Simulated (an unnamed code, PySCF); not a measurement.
Species: acetone, C$_{3}$H$_{6}$O (charge 0, singlet). 
Coordinates optimised at B3LYP-D3(BJ)/def2-TZVP (unnamed code):
```
C
O 1 1.2088
C 1 1.5128 2 121.80
H 3 1.0873 1 110.09 2 0.36
H 3 1.0930 4 109.79 1 -121.49
H 3 1.0930 4 109.75 5 -117.13
C 1 1.5128 2 121.80 3 180.00
H 7 1.0873 1 110.09 2 0.36
H 7 1.0930 8 109.79 1 -121.49
H 7 1.0930 8 109.75 9 -117.13
```

Wanted: atomisation energy (electronic, to ground-state atoms), in kJ/mol. Cores are frozen in the correlated levels unless marked. Open shells are spin-unrestricted. Spin-orbit coupling is left out. Non-relativistic. The coupled-cluster limit lacks core correlation, which all-electron functionals hold. Basis-set limits of correlation are two-point, X^-3; Hartree-Fock from the larger set. The bracket is a focal-point correction in the basis named.

```
level                                                    program  atomisation energy (kJ/mol)  minus last row
-------------------------------------------------  -------------  ---------------------------  --------------
HF/aug-cc-pVDZ                                           unnamed                       2974.7         -1117.3
HF-D3(BJ)/def2-TZVPD                               PySCF + dftd3                       3143.7          -948.3
HF-D4/def2-TZVPD                                   PySCF + dftd4                       3068.7         -1023.3
B97M-V/def2-TZVPD                                        unnamed                       4093.4             1.4
MP2/6-31G*                                               unnamed                       3820.0          -272.0
CCSD/cc-pVDZ                                             unnamed                       3764.4          -327.6
RI-MP2/CBS(cc-pVTZ,cc-pVQZ)+[CCSD(T)-MP2]/cc-pVTZ        unnamed                       4092.0             0.0
```
